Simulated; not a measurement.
C₃H₇O (SMILES [CH2-]C(C)O), charge -1, singlet, geometry from GFN2-xTB (a gas-phase anion, which may not be bound at this level). Base run: the program with HF/STO-3G.

The program was given this input:
Input:
```yaml
crystal:
  periodic: [false, false, false]
  atoms:
    - {symbol: O, position_ang: [0.01823501, 1.37628744, -0.15362689]}
    - {symbol: C, position_ang: [-0.09424939, 0.01751935, 0.32858163]}
    - {symbol: H, position_ang: [0.90144779, 1.68636386, 0.08302539]}
    - {symbol: H, position_ang: [0.02709496, 0.11753802, 1.47927146]}
    - {symbol: C, position_ang: [-1.34913492, -0.60397912, -0.20855998]}
    - {symbol: C, position_ang: [1.14128104, -0.77163573, -0.13274807]}
    - {symbol: H, position_ang: [1.12211756, -0.86007510, -1.21725121]}
    - {symbol: H, position_ang: [-2.21575065, -0.09949866, 0.29577540]}
    - {symbol: H, position_ang: [2.07674729, -0.27977663, 0.16927314]}
    - {symbol: H, position_ang: [-1.37045637, -1.65452658, 0.19827109]}
    - {symbol: H, position_ang: [1.12553881, -1.77175148, 0.29700833]}
basis:
  gaussian:
    orbitals: STO-3G
hamiltonian:
  xc: hf
total_charge: -1
```

Variants of this job, named by their change:

```json
[
 {"change": "base", "ΔE vs base (kcal/mol)": "0.000", "<S^2>": "0.000"},
 {"change": "charge = 1; multiplicity = 1", "ΔE vs base (kcal/mol)": "75.5", "<S^2>": "0.000"},
 {"change": "charge = -1; multiplicity = 3", "ΔE vs base (kcal/mol)": "187.3", "<S^2>": "2.013"},
 {"change": "charge = -1; multiplicity = 3; reference = restricted open-shell", "ΔE vs base (kcal/mol)": "189.9", "<S^2>": "2.000"},
 {"change": "charge = -2; multiplicity = 2", "ΔE vs base (kcal/mol)": "464.9", "<S^2>": "0.768"},
 {"change": "charge = 0; multiplicity = 2", "ΔE vs base (kcal/mol)": "-124.1", "<S^2>": "0.760"},
 {"change": "charge = 0; multiplicity = 4; reference = restricted open-shell", "ΔE vs base (kcal/mol)": "97.3", "<S^2>": "3.750"},
 {"change": "charge = 0; multiplicity = 4", "ΔE vs base (kcal/mol)": "95.5", "<S^2>": "3.759"},
 {"change": "reference = unrestricted", "ΔE vs base (kcal/mol)": "0.000", "<S^2>": "0.000"},
 {"change": "charge = -1; multiplicity = 5", "ΔE vs base (kcal/mol)": "411.9", "<S^2>": "6.011"},
 {"change": "charge = -2; multiplicity = 2; reference = restricted open-shell", "ΔE vs base (kcal/mol)": "468.2", "<S^2>": "0.750"}
]
```

All states are at the same geometry, so the differences are vertical. Another spin state of an ion may lie lower. Anions depend strongly on diffuse functions, and one that lies above the neutral species isn't bound at this level. A row whose <S^2> is well above S(S+1) is a mixture of spin states.
